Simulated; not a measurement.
Job for the program: R-wB97M-V/def2-TZVPPD on H2S (SMILES S) with ghost functions, monomers drawn apart or pushed together. Files ending in .json are basis or fitting sets from the Basis Set Exchange.

Input:
```yaml
crystal:
  periodic: [false, false, false]
  atoms:
    - {symbol: S, position_ang: [-0.17997742, 0.12307327, 3.33387598]}
    - {symbol: H, position_ang: [0.96720406, -0.50295374, 3.02718599]}
    - {symbol: H, position_ang: [-0.92081818, -0.91811430, 2.92267162]}
basis:
  gaussian:
    orbitals: def2-TZVPPD.json
    ghost_atoms:
      - {symbol: C, position_ang: [0.17069780, -0.63454394, 0.19886427]}
      - {symbol: O, position_ang: [-0.00319992, 0.27863882, -0.43451027]}
hamiltonian:
  xc: {name: wB97M-V}
scf: {lower_state_search: off}
```

The log:

```
WARN dft: RAYON_NUM_THREADS=2 ignored (pool sized by the plan → 2); use --threads N
Functional definition: wB97M-V
these checks for a lower state are left out or cut short: stability, starts, cluster_reference, orbital_swaps, neighbouring_geometries, increment
integrals: 0.08 GiB planned
774 factors; their error is unknown
integrals: 0.12 GiB planned
208 factors; integrals over basis functions are off by at most 3.7e-5 eV
mean field: 0.69 GiB planned
mean field evaluation 1: about -10867.1487 eV, gradient 1.0e1 eV
mean field evaluation 2: about -10867.4392 eV, gradient 6.8e0 eV
mean field evaluation 4: about -10867.5313 eV, gradient 2.0e-1 eV
mean field evaluation 8: about -10867.5458 eV, gradient 1.1e-2 eV
mean field evaluation 16: about -10867.5458 eV, gradient 3.2e-6 eV
mean field -10867.54579917 eV, -399.3749418323 hartree, gradient 3.2e-6 eV, S^2 0.000000; 0 other end points of the search recorded, 0 dependent functions left out
reference -10867.54586438 eV, -399.3749442287 hartree; 9, 9 occupied and 153, 153 virtual orbitals, 774 factors
Total energy: -10867.54586438 eV, -399.3749442287 hartree
Checks for a lower state left out: stability, starts, cluster_reference, orbital_swaps, neighbouring_geometries, increment
```

Self-consistency was reached.

Cost: about 3 core-seconds (a rough figure).
